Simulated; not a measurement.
Results of PBE (PAW) for fcc Rh.

A relaxed, unreconstructed slab of the (110) face has 12 atoms, two equal faces of 10.382 Å² each and an energy of -76831.5417 eV. A bulk cell of 2 atoms with the same orientation and in-plane k mesh has -12805.7810 eV. Energies are extrapolated to zero smearing.

Run with plane-wave cutoff 500 eV, 14×20×1 k mesh (along the axes of the cell as run), Fermi–Dirac smearing 0.1 eV, scalar-relativistic PAW data made under PBE.

Worked out: γ = (E_slab − N E_bulk per atom)/2A = [-76831.5417 − 12 × (-12805.7810/2)]/(2 × 10.382) = 0.1514 eV/Å². With 16.022 J/m² per eV/Å² this is 2.43 J/m², or 1.57 eV per surface cell and face.
